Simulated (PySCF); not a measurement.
An unknown gives this computed stick spectrum. Method: TDDFT PBE0/def2-SVPD, vertical, gas phase, core orbitals frozen in the response (PySCF). Geometries: GFN2-xTB, one conformer each.

```
state  λ (nm)       f
   S1   212.7  0.0013
   S2   197.2  0.0063
   S3   182.8   0.145
   S4   174.9  0.0033
   S5   173.8   0.224
   S6   165.8  0.0068
```

Question: Which candidate is it? All have the formula C4H7NO.
A. `C=C(C)NC=O`
B. `[H]/N=C(/C)C(C)=O`
C. `CCOCC#N`
D. `N1=C(C1)OCC`
E. `C1C(C1)NC=O`

Answer: E. Its S1 lies at 5.83 eV; the nearest of the others has S1 at 5.35 eV. S1 is HOMO-1→LUMO+1 (98%). S1 has the pattern of n→π* at C=O. At the same level the other candidates give, for their lowest levels:
- `C=C(C)NC=O`: 232 nm (f 0.001); 211 nm (f 0.435); 210 nm (f 0.002); 181 nm (f 0.015); 177 nm (f 0.096); T1 3.84 eV; HOMO -6.76, LUMO -0.40 eV
- `[H]/N=C(/C)C(C)=O`: 359 nm (f 0.001); 287 nm (f 0.001); 196 nm (f 0.109); 181 nm (f 0.017); 176 nm (f 0.000); T1 2.86 eV; HOMO -7.49, LUMO -2.12 eV
- `CCOC1=NC1`: 196 nm (f 0.000); 174 nm (f 0.002); 173 nm (f 0.009); 165 nm (f 0.073); 160 nm (f 0.008); T1 5.08 eV; HOMO -7.62, LUMO 0.61 eV
- `CCOCC#N`: 181 nm (f 0.002); 166 nm (f 0.002); 163 nm (f 0.013); 159 nm (f 0.002); 153 nm (f 0.008); T1 6.32 eV; HOMO -8.34, LUMO 0.02 eV

Shape of the structure used: `[O:1]=[CH:2][NH:3][CH:4]1[CH2:5][CH2:6]1`: O1–C2–N3–C4 0°, C2–N3–C4–C5 -145°.
Triplets come from the Tamm–Dancoff approximation.

Timing: 5 timed runs behind this (TDDFT PBE0/def2-SVPD; inputs of 13 atoms) took 16 to 21 s of wall time each (median 21 s), on one thread of various Arm Neoverse and Intel Xeon processors. The hosts were shared, so the times are rough.
